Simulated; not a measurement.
Geometry (Å), basis def2-TZVPD:
```xyz
2

Si     0.00000     0.00000    -0.55380
O      0.00000     0.00000     0.96915
```

Output of a run of the program:

```
Functional definition: PBE-QIDH
integrals: 0.03 GiB planned
509 factors; integrals over basis functions are off by at most 1.4e-3 eV
mean field: 0.24 GiB planned
mean field evaluation 1: about -9882.6672 eV, gradient 7.2e1 eV
mean field evaluation 2: about -9882.7645 eV, gradient 7.1e1 eV
mean field evaluation 4: about -9900.1012 eV, gradient 1.9e1 eV
mean field evaluation 8: about -9902.6789 eV, gradient 1.4e0 eV
mean field evaluation 16: about -9902.8376 eV, gradient 1.6e-2 eV
mean field evaluation 32: about -9902.8630 eV, gradient 9.0e-1 eV
mean field evaluation 64: about -9882.6672 eV, gradient 7.2e1 eV
mean field evaluation 96: about -9849.5141 eV, gradient 3.8e1 eV
mean field -9903.03726706 eV, -363.9299070446 hartree, gradient 2.3e-6 eV, S^2 0.775638; 5 other end points of the search recorded, 0 dependent functions left out
6 core orbitals not correlated
reference -9903.03727550 eV, -363.9299073548 hartree; 5, 4 occupied and 72, 73 virtual orbitals, 509 factors
second order -7.54735788 eV of doubles, -0.00000000 eV of singles
Total energy: -9905.55306146 eV, -364.0223607835 hartree
```

Task: Write an input that produces this run.

Result: Several could match; the one computed here: 
Input:
```yaml
crystal:
  periodic: [false, false, false]
  atoms:
    - {symbol: Si, position_ang: [-0.00000000, -0.00000000, -0.55379891]}
    - {symbol: O, position_ang: [0.00000000, 0.00000000, 0.96914808]}
basis:
  gaussian:
    orbitals: def2-TZVPD
hamiltonian:
  xc: {name: PBE-QIDH}
total_charge: 1
magnetization: {spin_polarized: true, initial_magnetization: 1}
correlation: {electrons: outside_noble_gas}
```
